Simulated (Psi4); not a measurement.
**CH4BN (SMILES [BH3-][N+]#C): B3LYP/aug-cc-pVDZ (sweep point 6)**

What is the vertical ionisation energy of CH4BN at B3LYP/aug-cc-pVDZ (sweep point 6)? The job is set up through a Python script.

Program for the calculation: Psi4 1.11.

4 further runs of the same task are left out: 4 set aside as unsound or not needed.

## (1) The molecule

CH4BN has 7 atoms, charge 0, and is taken as a singlet. As SMILES, `[BH3-][N+]#C`. Geometry: relaxed at GFN2-xTB.

Bond lengths: B1–N2 1.446 Å, N2–C3 1.149 Å, B1–H4 1.191 Å, B1–H5 1.191 Å, B1–H6 1.191 Å, C3–H7 1.052 Å. Angles: B1–N2–C3 179.8°, N2–B1–H4 105.9°, N2–B1–H5 105.9°, N2–B1–H6 105.8°, N2–C3–H7 179.8°, H4–B1–H5 112.8°, H4–B1–H6 112.8°, H5–B1–H6 112.8°.

## (2) The energy at B3LYP/aug-cc-pVDZ (sweep point 6)

Input file calc.py:

```python
import psi4

psi4.set_memory(1600000000)
psi4.set_num_threads(1)
psi4.core.set_output_file('psi4.out', False)

mol = psi4.geometry("""
0 1
B     -0.679270     0.619350    -0.271430
N      0.343100    -0.317340     0.137940
C      1.158210    -1.058740     0.463380
H     -1.600190    -0.041380    -0.638300
H     -0.196850     1.266380    -1.147890
H     -0.931780     1.266950     0.696120
H      1.906790    -1.735220     0.760180
units angstrom
symmetry c1
""")

psi4.set_options({
    'basis': 'aug-cc-pVDZ',
    'puream': True,
    'scf_type': 'pk',
    'dft_radial_points': 99,
    'dft_spherical_points': 590,
    'd_convergence': 1e-08,
    'e_convergence': 1e-08,
})

e_tot = psi4.energy('b3lyp', molecule=mol)
print(f'total energy {e_tot:.8f} hartree = {e_tot * 27.211386:.5f} eV')
```

The run is started by

```
$ python calc.py
```

psi4.out:

```text
[...]
  Running in c1 symmetry.
[...]
  Nuclear repulsion =   59.851435501977981
[...]
  Multiplicity = 1
[...]
  Nalpha       = 11
  Nbeta        = 11
[...]
    Number of basis functions: 105
[...]
   @RKS iter   1:  -119.72556972201657   -3.41338e-01   7.50589e-03 DIIS/ADIIS
[...]
   @RKS iter  11:  -120.07614642670235   -6.25278e-13   1.51365e-09 DIIS
[...]
    Orbital Energies [Eh]
    ---------------------
    Doubly Occupied:
       1A    -14.436049     2A    -10.297946     3A     -6.687664
       4A     -1.005406     5A     -0.683999     6A     -0.616681
       7A     -0.449577     8A     -0.449552     9A     -0.399442
      10A     -0.291546    11A     -0.291505
[...]
  @RKS Final Energy:  -120.07614642670235
   => Energetics <=
    Nuclear Repulsion Energy =             59.8514355019779813
    One-Electron Energy =                -278.2425664790567907
    Two-Electron Energy =                 112.7577581065227719
    DFT Exchange-Correlation Energy =     -14.4427735561463226
    Empirical Dispersion Energy =           0.0000000000000000
    VV10 Nonlocal Energy =                  0.0000000000000000
    Total Energy =                       -120.0761464267023513
[...]
 Multipole Moments:
 ------------------------------------------------------------------------------------
     Multipole            Electronic (a.u.)      Nuclear  (a.u.)        Total (a.u.)
 ------------------------------------------------------------------------------------
 L = 1.  Multiply by 2.5417464519 to convert [e a0] to [Debye]
 Dipole X            :          2.3106096           -0.8313729            1.4792367
 Dipole Y            :         -2.1185574            0.7708137           -1.3477437
 Dipole Z            :          0.9248668           -0.3347067            0.5901600
 Magnitude           :                                                    2.0863468
[...]
```

The script printed:

```text
total energy -120.07614643 hartree = -3267.43837 eV
```

Run time: 23 s. Hardware: 1 thread of Intel Xeon Platinum 8488C (Sapphire Rapids), shared host; peak memory 0.66 GiB.

## (3) The doublet cation at the same level

Input file calc.py:

```python
import psi4

psi4.set_memory(1600000000)
psi4.set_num_threads(1)
psi4.core.set_output_file('psi4.out', False)

m = psi4.geometry("""
1 2
B     -0.679270     0.619350    -0.271430
N      0.343100    -0.317340     0.137940
C      1.158210    -1.058740     0.463380
H     -1.600190    -0.041380    -0.638300
H     -0.196850     1.266380    -1.147890
H     -0.931780     1.266950     0.696120
H      1.906790    -1.735220     0.760180
symmetry c1
""")

options = {'basis': 'aug-cc-pVDZ', 'reference': 'uks', 'puream': True, 'scf_type': 'pk', 'dft_radial_points': 99, 'dft_spherical_points': 590, 'd_convergence': 1e-08, 'e_convergence': 1e-08, 'maxiter': 100}
psi4.set_options(options)

e_tot, wfn = psi4.energy('b3lyp', molecule=m, return_wfn=True)
print('E =', round(e_tot, 9))
```

The run is started by

```
$ python calc.py
```

psi4.out:

```text
[...]
  Running in c1 symmetry.
[...]
  Nuclear repulsion =   59.851435501977981
[...]
  Multiplicity = 2
[...]
  Nalpha       = 11
  Nbeta        = 10
[...]
    Number of basis functions: 105
[...]
   @UKS iter   1:  -119.50049286275477   -1.16261e-01   5.71106e-03 ADIIS/DIIS
[...]
   @UKS iter  24:  -119.68556746600593    1.77920e-11   2.02916e-09 DIIS
[...]
   @S^2 Observed:                7.586905205E-01
[...]
    Orbital Energies [Eh]
    ---------------------
    Alpha Occupied:
       1A    -14.676333     2A    -10.564008     3A     -7.001733
       4A     -1.256172     5A     -0.942450     6A     -0.857699
       7A     -0.713246     8A     -0.712762     9A     -0.689684
      10A     -0.615828    11A     -0.560133
    Alpha Virtual:
      12A     -0.288268    13A     -0.277927    14A     -0.167959
      15A     -0.157781    16A     -0.114383    17A     -0.110574
      18A     -0.108285    19A     -0.092586    20A     -0.087712
      21A     -0.079351    22A     -0.069674    23A     -0.069198
      24A     -0.034876    25A     -0.027137    26A     -0.011391
[...]
  @UKS Final Energy:  -119.68556746600593
   => Energetics <=
    Nuclear Repulsion Energy =             59.8514355019779813
    One-Electron Energy =                -272.4071107421652869
    Two-Electron Energy =                 107.0556849311254410
    DFT Exchange-Correlation Energy =     -14.1855771569440812
    Empirical Dispersion Energy =           0.0000000000000000
    VV10 Nonlocal Energy =                  0.0000000000000000
    Total Energy =                       -119.6855674660059350
[...]
 Multipole Moments:
 ------------------------------------------------------------------------------------
     Multipole            Electronic (a.u.)      Nuclear  (a.u.)        Total (a.u.)
 ------------------------------------------------------------------------------------
 L = 1.  Multiply by 2.5417464519 to convert [e a0] to [Debye]
 Dipole X            :          1.3275397           -0.8313729            0.4961668
 Dipole Y            :         -1.3257976            0.7708137           -0.5549839
 Dipole Z            :          0.2538858           -0.3347067           -0.0808210
 Magnitude           :                                                    0.7488129
[...]
```

Standard output:

```text
E = -119.685567466
```

Run time: 62 s. Hardware: 1 thread of Intel Xeon Platinum 8488C (Sapphire Rapids), shared host; peak memory 0.67 GiB.

## (4) What came out

At B3LYP/aug-cc-pVDZ (sweep point 6):

| quantity | value |
| --- | --- |
| singlet CH4BN: total energy | -120.07615 Eh |
| singlet CH4BN: dipole moment | 5.30 D |
| singlet CH4BN: HOMO energy | -7.93 eV |
| singlet CH4BN: LUMO energy | -1.44 eV |
| singlet CH4BN: HOMO–LUMO gap | 6.49 eV |
| doublet cation: total energy | -119.68557 Eh |
| doublet cation: HOMO energy (highest over α and β) | -14.94 eV |
| doublet cation: LUMO energy (lowest over α and β) | -13.34 eV |
| doublet cation: ⟨S²⟩ | 0.759 |
| vertical ionisation energy (to the doublet cation) | 10.628 eV |

In words: The vertical ionisation energy comes to 10.63 eV (245 kcal/mol). −ε(HOMO) before ionisation, 7.93 eV, is 2.70 eV below this ionisation energy.
